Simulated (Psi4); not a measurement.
**NO (nitric oxide) at UMP3/def2-TZVPPD**

What is the vertical ionisation energy of NO (nitric oxide) at UMP3/def2-TZVPPD? 

The results are computed with Psi4 1.11.

4 further runs of the same task are left out: 3 that didn't finish, 1 set aside as unsound or not needed.

## Step 1: The molecule

NO has 2 atoms, charge 0, and is taken as a doublet. SMILES: `[N]=O`. The coordinates come from a PBE0-D4/def2-TZVP relaxation.

Bond lengths: N1–O2 1.140 Å.

## Step 2: The energy at UMP3/def2-TZVPPD

calc.dat

```
memory 2200 MB

molecule m {
  0 2
  N     -0.91390935     0.33453822    -0.46107428
  O      0.91390935    -0.33453822     0.46107428
  units au
  symmetry c1
}

set basis def2-TZVPPD
set reference uhf
set puream true
set e_convergence 1e-09
set d_convergence 1e-08
set scf_type pk
set num_frozen_docc 2
set maxiter 100
set mp_type conv

result, w = energy('mp3', return_wfn=True)
```

Launch:

```sh
psi4 -i calc.dat -o calc.out -n 1
```

calc.out:

```text
[...]
  Running in c1 symmetry.
[...]
  Nuclear repulsion =   26.000310514228101
[...]
  Multiplicity = 2
[...]
  Nalpha       = 8
  Nbeta        = 7
[...]
    Number of basis functions: 77
[...]
   @UHF iter   1:  -129.28016810166639   -7.28062e-01   2.88968e-03 ADIIS/DIIS
[...]
   @UHF iter  17:  -129.30459693355863   -1.10845e-12   2.46697e-09 DIIS
[...]
   @S^2 Observed:                7.791105009E-01
[...]
    Orbital Energies [Eh]
    ---------------------
    Alpha Occupied:
       1A    -20.700643     2A    -15.732018     3A     -1.624934
       4A     -0.968101     5A     -0.795681     6A     -0.702879
       7A     -0.655744     8A     -0.423133
    Alpha Virtual:
       9A      0.086592    10A      0.105755    11A      0.122632
      12A      0.122734    13A      0.128591    14A      0.205978
      15A      0.380507    16A      0.380657    17A      0.401111
      18A      0.424313    19A      0.425495    20A      0.494178
      21A      0.538301    22A      0.543303    23A      0.566418
      24A      0.572135    25A      0.574489    26A      0.593512
[...]
  @UHF Final Energy:  -129.30459693355863
   => Energetics <=
    Nuclear Repulsion Energy =             26.0003105142281008
    One-Electron Energy =                -228.2103633192006100
    Two-Electron Energy =                  72.9054558714138921
    Total Energy =                       -129.3045969335586278
  UHF NO Occupations:
  HONO-2 :    6  A 1.9962331
  HONO-1 :    7  A 1.9916849
[...]
 Multipole Moments:
 ------------------------------------------------------------------------------------
     Multipole            Electronic (a.u.)      Nuclear  (a.u.)        Total (a.u.)
 ------------------------------------------------------------------------------------
 L = 1.  Multiply by 2.5417464519 to convert [e a0] to [Debye]
 Dipole X            :          0.0000000            0.0000000            0.0000000
 Dipole Y            :          0.0000000           -0.0000000            0.0000000
 Dipole Z            :         -0.0878134            0.0043215           -0.0834919
 Magnitude           :                                                    0.0834919
[...]
	SCS-MP2 Total Energy (a.u.)        :  -129.68895801740018
	SOS-MP2 Total Energy (a.u.)        :  -129.68359001488602
[...]
	SOS-PI-MP2 Total Energy (a.u.)     :  -129.71274332883428
[...]
	MP2 Total Energy (a.u.)            :  -129.69969402242853
[...]
	SCS-MP3 Total Energy (a.u.)        :  -129.68815099001094
[...]
	MP3 Total Energy (a.u.)            :  -129.69646591287153
[...]
```

It took 20 s on 1 thread of Intel Xeon at 2.50GHz (Skylake/Cascade Lake), shared host; peak memory 0.58 GiB.

## Step 3: The singlet cation at the same level

run.py

```python
import psi4

psi4.set_memory(2200000000)
psi4.set_num_threads(1)
psi4.core.set_output_file('output.dat', False)

molecule = psi4.geometry("""
1 1
N     -0.483620     0.177030    -0.243990
O      0.483620    -0.177030     0.243990
symmetry c1
""")

psi4.set_options({
    'reference': 'rhf',
    'puream': True,
    'e_convergence': 1e-09,
    'd_convergence': 1e-08,
    'scf_type': 'pk',
    'num_frozen_docc': 2,
    'mp_type': 'conv',
})

energy_value, wavefunction = psi4.energy("mp3/def2-TZVPPD", molecule=molecule, return_wfn=True)
print(f'mp3/def2-TZVPPD energy: {energy_value:.10f} Eh')
```

Launch:

```sh
python run.py
```

output.dat:

```text
[...]
  Running in c1 symmetry.
[...]
  Nuclear repulsion =   26.000310596404550
[...]
  Multiplicity = 1
[...]
  Nalpha       = 7
  Nbeta        = 7
[...]
    Number of basis functions: 77
[...]
   @RHF iter   1:  -128.86130530614730   -3.09199e-01   5.11306e-03 DIIS/ADIIS
[...]
   @RHF iter  10:  -128.93623173982388   -5.68434e-13   1.63996e-09 DIIS
[...]
    Orbital Energies [Eh]
    ---------------------
    Doubly Occupied:
       1A    -21.208415     2A    -16.264393     3A     -2.071544
       4A     -1.358598     5A     -1.128564     6A     -1.102001
       7A     -1.102001
[...]
  @RHF Final Energy:  -128.93623173982388
   => Energetics <=
    Nuclear Repulsion Energy =             26.0003105964045496
    One-Electron Energy =                -221.4020508692535714
    Two-Electron Energy =                  66.4655085330251296
    Total Energy =                       -128.9362317398238815
[...]
 Multipole Moments:
 ------------------------------------------------------------------------------------
     Multipole            Electronic (a.u.)      Nuclear  (a.u.)        Total (a.u.)
 ------------------------------------------------------------------------------------
 L = 1.  Multiply by 2.5417464519 to convert [e a0] to [Debye]
 Dipole X            :          0.0000000            0.0000000            0.0000000
 Dipole Y            :          0.0000000            0.0000000            0.0000000
 Dipole Z            :         -0.3544349            0.0043215           -0.3501133
 Magnitude           :                                                    0.3501133
[...]
	SCS-MP2 Total Energy (a.u.)        :  -129.35808799646998
	SOS-MP2 Total Energy (a.u.)        :  -129.35234147794438
[...]
	SOS-PI-MP2 Total Energy (a.u.)     :  -129.38434991933826
[...]
	MP2 Total Energy (a.u.)            :  -129.36958103352114
[...]
	SCS-MP3 Total Energy (a.u.)        :  -129.34983078930713
[...]
	MP3 Total Energy (a.u.)            :  -129.33655220486980
[...]
```

The script printed:

```text
mp3/def2-TZVPPD energy: -129.3365522049 Eh
```

It took 14 s on 1 thread of Intel Xeon at 2.50GHz (Skylake/Cascade Lake), shared host; peak memory 0.57 GiB.

## Step 4: Results

At UMP3/def2-TZVPPD, 2 core orbitals frozen:

| quantity | value |
| --- | --- |
| doublet NO: total energy | -129.69647 Eh |
| doublet NO: HOMO energy (Hartree–Fock orbitals) (highest over α and β) | -11.51 eV |
| doublet NO: LUMO energy (Hartree–Fock orbitals) (lowest over α and β) | 2.36 eV |
| doublet NO: correlation energy (2 core orbitals frozen) | -391.9 mEh |
| doublet NO: ⟨S²⟩ of the reference determinant | 0.779 |
| singlet cation: total energy | -129.33655 Eh |
| singlet cation: HOMO energy (Hartree–Fock orbitals) | -29.99 eV |
| singlet cation: LUMO energy (Hartree–Fock orbitals) | -8.65 eV |
| singlet cation: HOMO–LUMO gap (Hartree–Fock orbitals) | 21.34 eV |
| singlet cation: correlation energy (2 core orbitals frozen) | -400.3 mEh |
| vertical ionisation energy (to the singlet cation) | 9.794 eV |

**Reading.** The vertical ionisation energy comes to 9.79 eV (226 kcal/mol). 
